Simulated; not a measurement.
Compare A (`COCOC=O`) with its isomer B (`O=COCCO`).

Isolated molecules relaxed with PBE0-D4/def2-TZVP; ΔE leaves out vibrations. CBS: MP2 limit from def2 TZ/QZ plus the TZ coupled-cluster correction, frozen cores. DFT in def2-TZVPP. B3LYP here is the variant with VWN-RPA as its local correlation; programs differ in this. Each species was taken in one conformer, which may not be the lowest.

A:

Z-matrix (Å, degrees):
```
C
O 1 1.412
H 1 1.094 2 111.4
H 1 1.089 2 106.9 3 -119.4
H 1 1.097 2 110.8 3 121.7
C 2 1.364 1 114.1 3 -66.9
O 6 1.443 2 108.6 1 71.3
H 6 1.090 2 108.4 1 -170.6
H 6 1.097 2 112.9 1 -48.1
C 7 1.328 6 115.5 2 179.7
O 10 1.197 7 125.7 6 -0.2
H 10 1.100 7 109.6 6 179.9
```

B:

```xyz
12

O    -0.851   -2.576   -0.057
C    -1.251   -1.625    0.545
O    -0.704   -0.411    0.534
C     0.459   -0.252   -0.295
C     0.920    1.170   -0.130
O    -0.025    2.102   -0.593
H    -2.133   -1.620    1.202
H     0.186   -0.464   -1.331
H     1.227   -0.964    0.017
H     1.180    1.351    0.922
H     1.825    1.314   -0.725
H    -0.833    1.974   -0.089
```

Question: Which is lower in electronic energy at CCSD(T)/CBS, and by how much? (Estimate.)

Answer: The calculation gave: B, by 8.0 kcal/mol.

Question: Give E(B) − E(A) in kcal/mol with ωB97M-V, PBE-D4, B3LYP-D4, BLYP-D4, CCSD(T)/def2-SVP, MP2/def2-TZVPP, PBE0-D4. (An estimate is asked.)

Answer: Computed: ωB97M-V -7.2, PBE-D4 -6.7, B3LYP-D4 -6.2, BLYP-D4 -5.8, CCSD(T)/def2-SVP -6.1, MP2/def2-TZVPP -7.9, PBE0-D4 -7.2. None reverses the order clearly.

Question: Does the order hold for the free energy at 298.15 K (harmonic terms from PBE0-D4)? (Best estimate.)

Answer: Computed: Yes: G(B) − G(A) = -7.5 kcal/mol, for one conformer each. Modes under 60 cm⁻¹, often nearly free rotors, make the harmonic entropy too high.

Largest T1 diagnostic: 0.014.

In def2-TZVPP, CCSD(T) changes the Hartree–Fock value by −1.5 kcal/mol (the triples alone add +0.1 kcal/mol) and MP2 changes it by −2.2 kcal/mol. Leaving LDA and LC-ωPBE aside and taking each functional with its dispersion term where it has one, the values, not all of them listed here, spread over 1.8 kcal/mol, from PBE-QIDH to BLYP-D4.

Wall-clock times of runs on species here (12 atoms): BLYP-D4/def2-TZVPP single point (2 runs), 2.4 s each; LC-wPBE/def2-TZVPP single point, 3 s; B3LYP-D4/def2-TZVPP single point (2 runs), 5.5 to 6 s each; CCSD(T)/def2-SVP single point (2 runs), 11 s each; PBE0-D4/def2-TZVP relaxation (2 runs), 37 to 53 s each; CCSD(T)/def2-TZVPP single point (2 runs), 4.1 to 5.4 min each. They ran on 4 threads of Arm Neoverse V1 (where recorded). Some hosts were shared, and the program was a development build.
